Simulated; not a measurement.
in.yaml

```yaml
crystal:
  periodic: [false, false, false]
  atoms:
    - {symbol: F, position_ang: [0.000000, -1.270593, 1.599859]}
    - {symbol: Ge, position_ang: [0.000000, 0.428948, 1.113286]}
    - {symbol: Ge, position_ang: [0.000000, -0.116879, -1.506780]}
    - {symbol: H, position_ang: [0.000000, 1.458985, -1.797121]}
basis:
  gaussian: {orbitals: cc-pVDZ}
total_charge: 1
magnetization: {spin_polarized: false, initial_magnetization: 5}
correlation: {method: ccsd_t, electrons: outside_noble_gas}
scf: {lower_state_search: light}
output: {forces: true}
```

```sh
$ dft run in.yaml --threads 1 --pin off --events-out ev --progress --plain --max-ram 2393MiB
```

Task: What does the program do with this input?

Result: Converged. The settings were drawn as a stress test.
```
832 factors; integrals over basis functions are off by at most 1.1e-3 eV
mean field evaluation 1: about -115647.4337 eV, gradient 5.3e1 eV
mean field evaluation 2: about -115647.4431 eV, gradient 5.3e1 eV
mean field evaluation 4: about -115652.9004 eV, gradient 2.3e1 eV
mean field evaluation 8: about -115654.4053 eV, gradient 4.0e-1 eV
mean field evaluation 16: about -115654.4116 eV, gradient 1.9e-6 eV
mean field evaluation 32: about -115652.8033 eV, gradient 5.5e-5 eV
mean field evaluation 64: about -115650.4765 eV, gradient 7.1e-1 eV
mean field evaluation 96: about -115654.3024 eV, gradient 2.2e0 eV
mean field evaluation 128: about -115652.8032 eV, gradient 5.9e-2 eV
mean field evaluation 160: about -115650.3127 eV, gradient 1.1e0 eV
...
mean field -115654.41155067 eV, -4250.2212311112 hartree, gradient 1.9e-6 eV, S^2 8.750000; 10 other end points of the search recorded, 0 dependent functions left out
...
determinant -115654.41155067 eV, -4250.2212311112 hartree, with singles and doubles -115662.80645388 eV, -4250.5297381139 hartree
determinant -115652.80333858 eV, -4250.1621304072 hartree, with singles and doubles -115660.62555082 eV, -4250.4495914049 hartree
determinant -115651.85724710 eV, -4250.1273621864 hartree, with singles and doubles -115660.54604252 eV, -4250.4466695289 hartree
determinant -115650.44871476 eV, -4250.0755995779 hartree, with singles and doubles -115658.58861463 eV, -4250.3747353806 hartree
29 core orbitals not correlated: weight in the atoms' cores, before any rotation towards them, 0.973 or more for the frozen orbitals, at most 0.029 for the correlated occupied ones
reference -115654.41155067 eV, -4250.2212311112 hartree; 10, 5 occupied and 34, 39 virtual orbitals, 832 factors
second order -7.70439724 eV of doubles, -0.08791073 eV of singles
...
cycle   5  -8.39914742 eV  change   -6.9e-4 eV  update   2.4e-4
cycle   6  -8.39927323 eV  change   -1.3e-4 eV  update   1.5e-4
cycle   7  -8.39924661 eV  change    2.7e-5 eV  update   1.0e-4
cycle   8  -8.39913858 eV  change    1.1e-4 eV  update   5.7e-5
cycle   9  -8.39908125 eV  change    5.7e-5 eV  update   2.9e-5
cycle  10  -8.39910610 eV  change   -2.5e-5 eV  update   1.5e-5
cycle  11  -8.39912424 eV  change   -1.8e-5 eV  update   7.3e-6
cycle  12  -8.39912414 eV  change    9.6e-8 eV  update   3.1e-6
cycle  13  -8.39912366 eV  change    4.8e-7 eV  update   1.5e-6
cycle  14  -8.39912339 eV  change    2.7e-7 eV  update   5.8e-7
perturbative correction -0.21945566 eV, -0.0080648468 hartree
the calculation of the forces begins
Total energy: -115663.03012972 eV, -4250.5379580495 hartree
Atom 0 at     0.000000    -1.270593     1.599859 Å, force     0.000000    -0.237827    -0.104463 eV/Å
Atom 1 at     0.000000     0.428948     1.113286 Å, force    -0.000000     0.548141     0.784394 eV/Å
Atom 2 at     0.000000    -0.116879    -1.506780 Å, force    -0.000000    -0.636479    -0.714175 eV/Å
Atom 3 at     0.000000     1.458985    -1.797121 Å, force     0.000000     0.326165     0.034243 eV/Å
Dipole moment:    -0.000000     0.545772    -0.410802 e Å
```

Timing: the CCSD(T)/cc-pVDZ run behind this (4 atoms in its input) took 48 s (wall time) on one thread of Arm Neoverse V2. The host was shared with other jobs. The program was a development build.
